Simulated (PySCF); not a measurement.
# H3S+ (sulfonium): levels of theory compared

Wanted: a comparison of 6 runs (B2PLYP/SBKJC, PBE/SBKJC, UPBE0/SBKJC, r2SCAN/SBKJC, wB97X-V/SBKJC, CCSDT/SBKJC) of H3S+ (sulfonium). 

Program for the calculation: PySCF 2.14.0.

2 further runs of the same task are left out: 2 set aside as unsound or not needed.

## (1) Starting point

The species is H3S+ (4 atoms), meant as a singlet with charge +1. SMILES: `[SH3+]`. The S1–H4 distance was set to 2.981 Å, away from the relaxed value. At this shape a bond of the SMILES string is far longer than usual.

Bond lengths: S1–H2 1.356 Å, S1–H3 1.355 Å. Angles: H2–S1–H3 93.7°.

## (2) The energy at B2PLYP/SBKJC (core potential) (run 1)

Input file job.py:

```python
from pyscf import gto, dft, mp

mol = gto.Mole()
mol.atom = [
    ('S', (1.450180, -1.251522, -0.484963)),
    ('H', (1.996580, -0.869692, 0.695337)),
    ('H', (0.654410, -2.188542, 0.086017)),
    ('H', (-0.655500, 0.857920, -0.413440)),
]
mol.ecp = {'S': 'sbkjc'}
mol.charge = 1
mol.max_memory = 1860
mol.basis = 'sbkjc'
mol.verbose = 3
mol.build()

mf = dft.RKS(mol)
mf.xc = '0.53*HF + 0.47*B88, 0.73*LYP'
mf.conv_tol = 1e-10
mf.grids.level = 5
mf.kernel()
if not mf.converged:
    mf = mf.newton().run(mf.mo_coeff, mf.mo_occ)

pt = mp.MP2(mf).run()
e_final = mf.e_tot + 0.27 * pt.e_corr
print('PT2 part  %.8f' % (0.27 * pt.e_corr))
print('E = %.10f Eh' % e_final)
```

Launch:

```bash
$ OMP_NUM_THREADS=1 python job.py
```

The log of the run:

```text
converged SCF energy = -11.2968845206407
E(RMP2) = -11.4337350833806  E_corr = -0.136850562739861
E(SCS-RMP2) = -11.4532132368181  E_corr = -0.156328716177408
PT2 part  -0.03694965
E = -11.3338341726 Eh
```

Wall time 1.9 s (1 thread of Arm Neoverse V1, shared host); peak memory 0.16 GiB.

## (3) A single-point energy at PBE/SBKJC (core potential) (run 2)

Input file calc.py:

```python
from pyscf import gto, dft

mol = gto.M(
    atom=[
    ('S', (1.450180, -1.251522, -0.484963)),
    ('H', (1.996580, -0.869692, 0.695337)),
    ('H', (0.654410, -2.188542, 0.086017)),
    ('H', (-0.655500, 0.857920, -0.413440)),
],
    verbose=4,
    ecp={'S': 'sbkjc'},
    charge=1,
    max_memory=1860,
    basis='sbkjc',
)

myscf = dft.RKS(mol)
myscf.xc = 'pbe'
myscf.conv_tol = 1e-10
myscf.grids.level = 5
myscf.kernel()
if not myscf.converged:
    myscf = myscf.newton().run(myscf.mo_coeff, myscf.mo_occ)

e_tot = myscf.e_tot
print('E(%s) = %.9f' % ('PBE', e_tot))
```

Launch:

```bash
$ OMP_NUM_THREADS=1 python calc.py
```

The log of the run:

```text
PySCF version 2.14.0

[... 103 lines left out ...]
converged SCF energy = -11.4250224900893
E(PBE) = -11.425022490
```

It took 2.6 s on 1 thread of Arm Neoverse V1, shared host; peak memory 0.16 GiB.

Runs 3 to 5 aren't shown in full; the table further down has their settings and results.

## (4) The energy at CCSDT/SBKJC (core potential) (run 6)

Input file calc.py:

```python
from pyscf import gto, cc

mol = gto.M(
    atom=[
    ('S', (1.450180, -1.251522, -0.484963)),
    ('H', (1.996580, -0.869692, 0.695337)),
    ('H', (0.654410, -2.188542, 0.086017)),
    ('H', (-0.655500, 0.857920, -0.413440)),
],
    verbose=3,
    basis='sbkjc',
    charge=1,
    spin=0,
    max_memory=1860,
    ecp={'S': 'sbkjc'},
)

calc0 = mol.RHF()
calc0.conv_tol = 1e-10
calc0.kernel()
if not calc0.converged:
    calc0 = calc0.newton().run(calc0.mo_coeff, calc0.mo_occ)

mycc = cc.CCSDT(calc0)
mycc.kernel()
e_final = mycc.e_tot
print(f'total energy: {e_final:.8f} hartree')
```

Launch:

```bash
$ OMP_NUM_THREADS=1 python calc.py
```

The log of the run:

```text
converged SCF energy = -11.1235066298276
_make_eris_incore_RCCSDT

WARN: A large `blksize` is being used, which may cause large memory consumption
      for storing contraction intermediates. If memory is sufficient, consider using
      `pyscf.cc.rccsdt_highm.RCCSDT` instead.

WARN: A large `blksize_oovv` is being used, which may cause large memory consumption
      for storing contraction intermediates. If memory is sufficient, consider using
      `pyscf.cc.rccsdt_highm.RCCSDT` instead.

WARN: A large `blksize_oooo` is being used, which may cause large memory consumption
      for storing contraction intermediates. If memory is sufficient, consider using
      `pyscf.cc.rccsdt_highm.RCCSDT` instead.

RCCSDT converged
E(RCCSDT) = -11.2620203743575   E_corr = -0.1385137445298857
E_corr(same-spin) = -0.00449169011468119
E_corr(oppo-spin) = -0.134022054415205
total energy: -11.26202037 hartree
```

It took 1.5 s on 1 thread of Arm Neoverse V1, shared host; peak memory 0.12 GiB.

## (5) The series

```csv
run,level,frozen core orbitals,follow instability,energy (Eh),HOMO energy (eV),LUMO energy (eV),HOMO–LUMO gap (eV),wall time
1,B2PLYP/SBKJC (core potential),0,–,-11.333834,-15.87,-11.64,4.22,1.9 s
2,PBE/SBKJC (core potential),–,–,-11.425022,-14.47,-13.21,1.25,2.6 s
3,UPBE0/SBKJC (core potential),–,yes,-11.431843,-15.28,-12.53,2.75,9 s
4,r2SCAN/SBKJC (core potential),–,–,-11.421895,-14.66,-13.25,1.41,3.3 s
5,wB97X-V/SBKJC (core potential),–,–,-11.382056,-17.17,-10.82,6.35,9.9 s
6,CCSDT/SBKJC (core potential),0,–,-11.262020,-16.94,-9.96,6.98,1.5 s
```

## (6) Outcome

```
                                    quantity         value
                         run 6: total energy  -11.26202 Eh
  run 6: HOMO energy (Hartree–Fock orbitals)     -16.94 eV
  run 6: LUMO energy (Hartree–Fock orbitals)      -9.96 eV
run 6: HOMO–LUMO gap (Hartree–Fock orbitals)       6.98 eV
                   run 6: correlation energy    -138.5 mEh
                        run 6: T1 diagnostic         0.126
```

What this shows: Over runs 1, 2, 3, 4, 5 the HOMO–LUMO gap runs from 1.25 eV (PBE/SBKJC) to 6.35 eV (wB97X-V/SBKJC). Totals of different functionals can't be ranked against each other. Spin contamination of the reference: run 3 ⟨S²⟩ = 0.69. Where it is this large, the reference is a mixture of spin states, and values that rest on it are in doubt. All runs together took 28 s, the longest 9.9 s.
